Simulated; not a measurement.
Input file for the program: R-r2SCAN/def2-TZVPPD on CH6Si (SMILES C[SiH3]) with ghost functions, monomers drawn apart or pushed together. Files ending in .json are basis or fitting sets from the Basis Set Exchange.

Input:
```yaml
crystal:
  periodic: [false, false, false]
  atoms:
    - {symbol: C, position_ang: [-0.19061475, 1.26392912, 3.02566845]}
    - {symbol: Si, position_ang: [0.15181101, -0.57633458, 3.14478448]}
    - {symbol: H, position_ang: [-0.31323678, 1.56926422, 1.98571200]}
    - {symbol: H, position_ang: [0.63104814, 1.84073212, 3.45408255]}
    - {symbol: H, position_ang: [-1.10292663, 1.52411065, 3.56552198]}
    - {symbol: H, position_ang: [-0.96391373, -1.35697021, 2.55737712]}
    - {symbol: H, position_ang: [0.30870188, -0.98461362, 4.56260741]}
    - {symbol: H, position_ang: [1.39762248, -0.92680190, 2.42082188]}
basis:
  gaussian:
    orbitals: def2-TZVPPD.json
    ghost_atoms:
      - {symbol: C, position_ang: [-0.08193111, 0.00140635, -0.31312880]}
      - {symbol: H, position_ang: [-1.03739562, -0.09533839, 0.20060159]}
      - {symbol: H, position_ang: [0.30176182, 1.01278211, -0.18486414]}
      - {symbol: H, position_ang: [0.62756166, -0.71108372, 0.10463248]}
      - {symbol: H, position_ang: [-0.21933825, -0.20103873, -1.37433529]}
hamiltonian:
  xc: {name: r2SCAN}
scf: {lower_state_search: off}
```

Output:

```
WARN dft: RAYON_NUM_THREADS=1 ignored (pool sized by the plan → 1); use --threads N
Functional definition: r2SCAN
these checks for a lower state are left out or cut short: stability, starts, cluster_reference, orbital_swaps, neighbouring_geometries, increment
integrals: 0.21 GiB planned
1197 factors; their error is unknown
mean field: 1.60 GiB planned
mean field evaluation 1: about -9005.1460 eV, gradient 5.4e1 eV
mean field evaluation 2: about -8999.5817 eV, gradient 6.5e1 eV
mean field evaluation 4: about -9011.7143 eV, gradient 1.4e0 eV
mean field evaluation 8: about -9011.6918 eV, gradient 4.6e-1 eV
mean field evaluation 16: about -9011.6921 eV, gradient 1.0e-5 eV
mean field -9011.69205587 eV, -331.1735747089 hartree, gradient 1.0e-5 eV, S^2 0.000000; 0 other end points of the search recorded, 0 dependent functions left out
reference -9011.69206963 eV, -331.1735752147 hartree; 13, 13 occupied and 279, 279 virtual orbitals, 1197 factors
Total energy: -9011.69206963 eV, -331.1735752147 hartree
Checks for a lower state left out: stability, starts, cluster_reference, orbital_swaps, neighbouring_geometries, increment
```

The calculation finished and met its thresholds.

Cost: about 5 core-seconds (a rough figure).
